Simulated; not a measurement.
# Na + NaH (Na2H) radical: an exchange reaction of three atoms

A grid of calculations on Na + NaH (the system Na + HNa), spin multiplicity 2, to see where the energy is lowest and how it rises around there.

The runs use an electronic-structure code; UKS PBE0-D4/def2-SVPD.

### Step 1. The part NaH alone

input.yaml reads:

```yaml
crystal:
  periodic: [false, false, false]
  atoms:
    - { symbol: Na, position_ang: [0.0, 0.0, 0.0] }
    - { symbol: H, position_ang: [1.97, 0.0, 0.0] }
basis:
  gaussian: { orbitals: def2-SVPD }
hamiltonian:
  xc: pbe0
  dispersion: d4
output:
  forces: true
relax:
  f_tol: 0.003
  max_steps: 120
```

Launch:

```sh
$ dft run input.yaml --threads 1 --pin off --max-ram 2560MiB --backend cpu --events-out ev --progress --plain --runs-dir out
```

The program printed:

```text
Warning: RAYON_NUM_THREADS=1 ignored (pool sized by the plan → 1); use --threads N
The last accepted step is kept in <dir> (removed where the run ends without a failure and the disk answers)
Engine: dft, aarch64-unknown-linux-gnu
Functional definition: PBE0
  parameter a = 0.25
  parameter kappa = 0.804
  parameter beta = 0.06672455060314922
  exchange = (1 - a)*pbe_x(kappa = kappa, mu = beta*pi^2/3) + a*exact_x
  correlation = pbe_c(beta = beta)
243 factors; integrals over basis functions are off by at most 3.4e-4 eV
mean field evaluation 1: about -4425.6856 eV, gradient 1.2e1 eV
mean field evaluation 2: about -4425.3578 eV, gradient 1.2e1 eV
mean field evaluation 4: about -4426.7580 eV, gradient 8.8e-2 eV
mean field evaluation 8: about -4426.7592 eV, gradient 8.5e-4 eV
mean field -4426.75924908 eV, -162.6804018386 hartree, gradient 6.7e-6 eV, S^2 0.000000; 0 other end points of the search recorded, 0 dependent functions left out
the calculation of the forces begins
reference -4426.75928720 eV, -162.6804032392 hartree; 6, 6 occupied and 20, 20 virtual orbitals, 243 factors
relax step   1: F+E_penalty+E_count = -4426.77326932 eV  Δ(F+E_penalty+E_count) = +0.000e0 eV  max|allowed force component| = 3.444e-1 eV/Å  Δτ_max = 0.0000 Å  (20 SCF iters, accepted)
these checks for a lower state are left out or cut short: starts, cluster_reference, orbital_swaps, neighbouring_geometries, increment
243 factors; integrals over basis functions are off by at most 2.8e-4 eV
mean field evaluation 16: about -4426.7670 eV, gradient 2.3e-2 eV
mean field -4426.76701477 eV, -162.6806872223 hartree, gradient 2.8e-5 eV, S^2 0.000000; 0 other end points of the search recorded, 0 dependent functions left out
the calculation of the forces begins
reference -4426.76705155 eV, -162.6806885741 hartree; 6, 6 occupied and 20, 20 virtual orbitals, 243 factors
relax step   2: F+E_penalty+E_count = -4426.78101338 eV  Δ(F+E_penalty+E_count) = -7.744e-3 eV  max|allowed force component| = 2.782e-1 eV/Å  Δτ_max = 0.0675 Å  (19 SCF iters, accepted)
these checks for a lower state are left out or cut short: starts, cluster_reference, orbital_swaps, neighbouring_geometries, increment
243 factors; integrals over basis functions are off by at most 2.9e-4 eV
mean field -4426.77413510 eV, -162.6809488897 hartree, gradient 2.2e-5 eV, S^2 0.000000; 0 other end points of the search recorded, 0 dependent functions left out
the calculation of the forces begins
reference -4426.77417242 eV, -162.6809502613 hartree; 6, 6 occupied and 20, 20 virtual orbitals, 243 factors
relax step   3: F+E_penalty+E_count = -4426.78803534 eV  Δ(F+E_penalty+E_count) = -7.022e-3 eV  max|allowed force component| = 3.118e-2 eV/Å  Δτ_max = 0.0232 Å  (19 SCF iters, accepted)
these checks for a lower state are left out or cut short: starts, cluster_reference, orbital_swaps, neighbouring_geometries, increment
243 factors; integrals over basis functions are off by at most 3.0e-4 eV
mean field -4426.77424146 eV, -162.6809527984 hartree, gradient 3.4e-5 eV, S^2 0.000000; 0 other end points of the search recorded, 0 dependent functions left out
the calculation of the forces begins
reference -4426.77427886 eV, -162.6809541726 hartree; 6, 6 occupied and 20, 20 virtual orbitals, 243 factors
relax step   4: F+E_penalty+E_count = -4426.78813462 eV  Δ(F+E_penalty+E_count) = -9.928e-5 eV  max|allowed force component| = 1.193e-3 eV/Å  Δτ_max = 0.0033 Å  (15 SCF iters, accepted)
243 factors; integrals over basis functions are off by at most 3.0e-4 eV
mean field evaluation 32: about -4426.7742 eV, gradient 3.4e-5 eV
mean field -4426.77424146 eV, -162.6809527984 hartree, gradient 3.4e-5 eV, S^2 0.000000; 1 other end points of the search recorded, 0 dependent functions left out
the calculation of the forces begins
reference -4426.77427886 eV, -162.6809541726 hartree; 6, 6 occupied and 20, 20 virtual orbitals, 243 factors
Total energy: -4426.78817201 eV, -162.6814647367 hartree
Atom 0 at     0.041026    -0.000000    -0.000000 Å, force     0.001193     0.000000    -0.000000 eV/Å
Atom 1 at     1.928974     0.000000     0.000000 Å, force    -0.001193    -0.000000     0.000000 eV/Å
Dipole moment:    -1.289252    -0.000000     0.000000 e Å
```

It took 1.9 s on 1 thread of Arm Neoverse V1, shared host; peak memory 0.083 GiB.

The steps of the relaxation:

| step | energy from step 1 (eV) | largest force component (eV/Å) |
| --- | --- | --- |
| 1 | 0.0000 | 0.3444 |
| 2 | -0.0077 | 0.2782 |
| 3 | -0.0148 | 0.0312 |
| 4 | -0.0149 | 0.0012 |

The bond:

| bond | before (Å) | after (Å) | change (Å) |
| --- | --- | --- | --- |
| Na1–H2 | 1.970 | 1.888 | -0.082 |

### Step 2. Setting up the map

- distance Na1–Na2: 17 values from 2.656 to 4.256 Å
- distance Na2–H3: 17 values from 1.576 to 3.176 Å

Nothing else is relaxed (the angle Na1–Na2–H3 is fixed at 140 degrees). Energies count from Na far from the relaxed NaH (each part in its own basis).

Of the runs on the grid, 3 are shown in the steps below; the others differ only in the two coordinates.

### Step 3. Grid point distance Na1–Na2 = 4.001 Å, distance Na2–H3 = 2.333 Å

input.yaml reads:

```yaml
crystal:
  periodic: [false, false, false]
  atoms:
    - { symbol: Na, position_ang: [-4.001, 0.0, 0.0] }
    - { symbol: Na, position_ang: [0.0, 0.0, 0.0] }
    - { symbol: H, position_ang: [1.787182, 1.499623, 0.0] }
magnetization:
  spin_polarized: true
  initial_magnetization: 1
basis:
  gaussian: { orbitals: def2-SVPD }
hamiltonian:
  xc: pbe0
  dispersion: d4
output:
  forces: true
```

Launch:

```sh
$ dft run input.yaml --threads 1 --pin off --max-ram 2560MiB --backend cpu --events-out ev --progress --plain --runs-dir out
```

The program printed:

```text
Warning: RAYON_NUM_THREADS=1 ignored (pool sized by the plan → 1); use --threads N
[... 7 set-up lines as earlier in the session ...]
397 factors; integrals over basis functions are off by at most 8.6e-4 eV
mean field evaluation 1: about -8836.5179 eV, gradient 9.0e0 eV
mean field evaluation 2: about -8823.7268 eV, gradient 1.4e1 eV
mean field evaluation 4: about -8837.9747 eV, gradient 1.5e0 eV
mean field evaluation 8: about -8838.0625 eV, gradient 9.8e-2 eV
mean field evaluation 16: about -8838.0637 eV, gradient 2.7e-4 eV
mean field -8838.06366793 eV, -324.7928491419 hartree, gradient 1.0e-5 eV, S^2 0.762269; 2 other end points of the search recorded, 0 dependent functions left out
the calculation of the forces begins
reference -8838.06371339 eV, -324.7928508122 hartree; 12, 11 occupied and 32, 33 virtual orbitals, 397 factors
Total energy: -8838.16070215 eV, -324.7964150834 hartree
Atom 0 at    -4.001000     0.000000     0.000000 Å, force    -0.161189    -0.004921     0.000000 eV/Å
Atom 1 at     0.000000     0.000000     0.000000 Å, force     0.529599     0.325069    -0.000000 eV/Å
Atom 2 at     1.787182     1.499623     0.000000 Å, force    -0.368410    -0.320148    -0.000000 eV/Å
Dipole moment:    -1.771626    -0.794880     0.000000 e Å
```

Run time: 3.4 s. Hardware: 1 thread of Arm Neoverse V1, shared host; peak memory 0.11 GiB.

That is 0.023 eV from the zero.

### Step 4. Point distance Na1–Na2 = 3.877 Å, distance Na2–H3 = 1.929 Å

input.yaml reads:

```yaml
crystal:
  periodic: [false, false, false]
  atoms:
    - { symbol: Na, position_ang: [-3.877, 0.0, 0.0] }
    - { symbol: Na, position_ang: [0.0, 0.0, 0.0] }
    - { symbol: H, position_ang: [1.4777, 1.239937, 0.0] }
magnetization:
  spin_polarized: true
  initial_magnetization: 1
basis:
  gaussian: { orbitals: def2-SVPD }
hamiltonian:
  xc: pbe0
  dispersion: d4
output:
  forces: true
```

Launch:

```sh
$ dft run input.yaml --threads 1 --pin off --max-ram 2560MiB --backend cpu --events-out ev --progress --plain --runs-dir out
```

The program printed:

```text
Warning: RAYON_NUM_THREADS=1 ignored (pool sized by the plan → 1); use --threads N
[... 7 set-up lines as earlier in the session ...]
397 factors; integrals over basis functions are off by at most 8.9e-4 eV
mean field evaluation 1: about -8836.9162 eV, gradient 9.0e0 eV
mean field evaluation 2: about -8827.6667 eV, gradient 1.7e1 eV
mean field evaluation 4: about -8838.3008 eV, gradient 4.1e-1 eV
mean field evaluation 8: about -8838.3240 eV, gradient 8.0e-2 eV
mean field evaluation 16: about -8838.3242 eV, gradient 3.9e-4 eV
mean field -8838.32423727 eV, -324.8024248882 hartree, gradient 3.9e-5 eV, S^2 0.752899; 2 other end points of the search recorded, 0 dependent functions left out
the calculation of the forces begins
reference -8838.32428157 eV, -324.8024265164 hartree; 12, 11 occupied and 32, 33 virtual orbitals, 397 factors
Total energy: -8838.37380830 eV, -324.8042465900 hartree
Atom 0 at    -3.877000     0.000000     0.000000 Å, force    -0.023997    -0.004381    -0.000000 eV/Å
Atom 1 at     0.000000     0.000000     0.000000 Å, force     0.082152     0.064673     0.000000 eV/Å
Atom 2 at     1.477700     1.239937     0.000000 Å, force    -0.058155    -0.060292    -0.000000 eV/Å
Dipole moment:    -1.590450    -0.685836    -0.000000 e Å
```

Wall time 3.2 s (1 thread of Arm Neoverse V1, shared host); peak memory 0.11 GiB.

Energy on the map's scale: −0.19 eV.

### Step 5. The run at distance Na1–Na2 = 2.700 Å, distance Na2–H3 = 3.047 Å

input.yaml reads:

```yaml
crystal:
  periodic: [false, false, false]
  atoms:
    - { symbol: Na, position_ang: [-2.7, 0.0, 0.0] }
    - { symbol: Na, position_ang: [0.0, 0.0, 0.0] }
    - { symbol: H, position_ang: [2.334137, 1.958574, 0.0] }
magnetization:
  spin_polarized: true
  initial_magnetization: 1
basis:
  gaussian: { orbitals: def2-SVPD }
hamiltonian:
  xc: pbe0
  dispersion: d4
output:
  forces: true
```

Launch:

```sh
$ dft run input.yaml --threads 1 --pin off --max-ram 2560MiB --backend cpu --events-out ev --progress --plain --runs-dir out
```

The program printed:

```text
Warning: RAYON_NUM_THREADS=1 ignored (pool sized by the plan → 1); use --threads N
[... 7 set-up lines as earlier in the session ...]
397 factors; integrals over basis functions are off by at most 7.5e-4 eV
mean field evaluation 1: about -8835.0760 eV, gradient 9.5e0 eV
mean field evaluation 2: about -8823.1445 eV, gradient 9.9e0 eV
mean field evaluation 4: about -8835.7426 eV, gradient 6.6e0 eV
mean field evaluation 8: about -8837.2175 eV, gradient 1.5e0 eV
mean field evaluation 16: about -8837.2977 eV, gradient 3.6e-3 eV
mean field evaluation 32: about -8837.2380 eV, gradient 1.7e0 eV
mean field -8837.29766768 eV, -324.7646991516 hartree, gradient 7.1e-5 eV, S^2 0.816755; 4 other end points of the search recorded, 0 dependent functions left out
the calculation of the forces begins
reference -8837.29771309 eV, -324.7647008205 hartree; 12, 11 occupied and 32, 33 virtual orbitals, 397 factors
Total energy: -8837.33518149 eV, -324.7660777586 hartree
Atom 0 at    -2.700000     0.000000     0.000000 Å, force    -0.764088     0.011242     0.000000 eV/Å
Atom 1 at     0.000000     0.000000     0.000000 Å, force     1.206673     0.347127    -0.000000 eV/Å
Atom 2 at     2.334137     1.958574     0.000000 Å, force    -0.442584    -0.358369     0.000000 eV/Å
Dipole moment:    -1.038811    -0.526019     0.000000 e Å
```

It took 3.5 s on 1 thread of Arm Neoverse V1, shared host; peak memory 0.11 GiB.

That is 0.85 eV from the zero.

### Step 6. Energy over the grid

289 points were computed. Energies in eV, from Na far from the relaxed NaH (each part in its own basis); the table lists every other line.

| distance Na2–H3 (Å) ↓, distance Na1–Na2 (Å) → | 2.656 | 2.763 | 2.920 | 3.103 | 3.306 | 3.524 | 3.757 | 4.001 | 4.256 |
| --- | --- | --- | --- | --- | --- | --- | --- | --- | --- |
| 3.176 | 0.95 | 0.87 | 0.79 | 0.75 | 0.73 | 0.74 | 0.72 | 0.66 | 0.70 |
| 2.921 | 0.81 | 0.73 | 0.64 | 0.59 | 0.57 | 0.57 | 0.54 | 0.46 | 0.49 |
| 2.677 | 0.63 | 0.55 | 0.46 | 0.40 | 0.37 | 0.37 | 0.33 | 0.24 | 0.25 |
| 2.444 | 0.45 | 0.36 | 0.27 | 0.20 | 0.17 | 0.16 | 0.14 | 0.07 | 0.03 |
| 2.226 | 0.28 | 0.20 | 0.10 | 0.03 | −0.01 | −0.03 | −0.04 | −0.04 | −0.04 |
| 2.023 | 0.18 | 0.09 | −0.01 | −0.08 | −0.13 | −0.15 | −0.16 | −0.16 | −0.15 |
| 1.840 | 0.17 | 0.09 | −0.01 | −0.08 | −0.13 | −0.16 | −0.17 | −0.18 | −0.16 |
| 1.683 | 0.32 | 0.23 | 0.13 | 0.06 | 0.01 | −0.02 | −0.03 | −0.04 | −0.03 |
| 1.576 | 0.54 | 0.45 | 0.36 | 0.28 | 0.23 | 0.21 | 0.19 | 0.18 | 0.19 |

On the same grid, largest force on an atom (eV/Å):

```
distance Na2–H3 (Å) ↓, distance Na1–Na2 (Å) →  2.656  2.763  2.920  3.103  3.306  3.524  3.757  4.001  4.256
                                        3.176   1.25   1.06   0.84   0.67   0.57   0.60   0.95   0.70   0.74
                                        2.921   1.42   1.23   1.02   0.85   0.75   0.76   1.16   0.87   0.91
                                        2.677   1.56   1.38   1.17   1.01   0.91   0.89   1.19   1.00   1.02
                                        2.444   1.61   1.43   1.23   1.07   0.97   0.93   0.96   0.71   0.73
                                        2.226   1.47   1.29   1.09   0.92   0.81   0.77   0.79   0.68   0.43
                                        2.023   1.20   1.01   0.80   0.62   0.49   0.43   0.45   0.42   0.42
                                        1.840   0.90   0.72   0.51   0.39   0.38   0.37   0.35   0.36   0.39
                                        1.683   1.52   1.53   1.53   1.53   1.52   1.51   1.50   1.50   1.52
                                        1.576   2.70   2.70   2.70   2.70   2.70   2.69   2.68   2.68   2.70
```

The ⟨S²⟩ (ħ²) at each point:

```
distance Na2–H3 (Å) ↓, distance Na1–Na2 (Å) →  2.656  2.763  2.920  3.103  3.306  3.524  3.757  4.001  4.256
                                        3.176   0.82   0.82   0.82   0.83   0.85   0.86   0.89   0.92   0.95
                                        2.921   0.81   0.81   0.82   0.82   0.83   0.84   0.85   0.87   0.88
                                        2.677   0.80   0.80   0.80   0.80   0.81   0.81   0.81   0.81   0.81
                                        2.444   0.78   0.78   0.78   0.78   0.78   0.78   0.78   0.77   0.77
                                        2.226   0.77   0.77   0.77   0.77   0.77   0.76   0.76   0.76   0.75
                                        2.023   0.76   0.76   0.76   0.76   0.76   0.76   0.75   0.75   0.75
                                        1.840   0.76   0.76   0.76   0.76   0.76   0.75   0.75   0.75   0.75
                                        1.683   0.76   0.76   0.76   0.75   0.75   0.75   0.75   0.75   0.75
                                        1.576   0.76   0.76   0.76   0.75   0.75   0.75   0.75   0.75   0.75
```

### Step 7. Outcome

| quantity | value |
| --- | --- |
| lowest point | distance Na1–Na2 = 3.877 Å, distance Na2–H3 = 1.929 Å, −0.19 eV |
| highest computed point | distance Na1–Na2 = 2.656 Å, distance Na2–H3 = 3.176 Å, 1.14 eV above the lowest |
| largest force on an atom (eV/Å) | 0.09 at distance Na1–Na2 = 4.001 Å, distance Na2–H3 = 1.929 Å to 2.70 at distance Na1–Na2 = 4.256 Å, distance Na2–H3 = 1.576 Å; 0.10 at the lowest point |
| ⟨S²⟩ (ħ²) | 0.75 at distance Na1–Na2 = 4.256 Å, distance Na2–H3 = 1.576 Å to 0.95 at distance Na1–Na2 = 4.256 Å, distance Na2–H3 = 3.176 Å; 0.75 at the lowest point |
| time for the whole task | 19 min on 1 thread, shared host |

In words: The lowest computed point is at distance Na1–Na2 = 3.877 Å, distance Na2–H3 = 1.929 Å, −0.19 eV from Na far from the relaxed NaH (each part in its own basis). No other kind of well shows on this grid. The highest computed point, distance Na1–Na2 = 2.656 Å, distance Na2–H3 = 3.176 Å, lies 1.14 eV above the lowest. Round the minimum the two coordinates are nearly uncoupled.
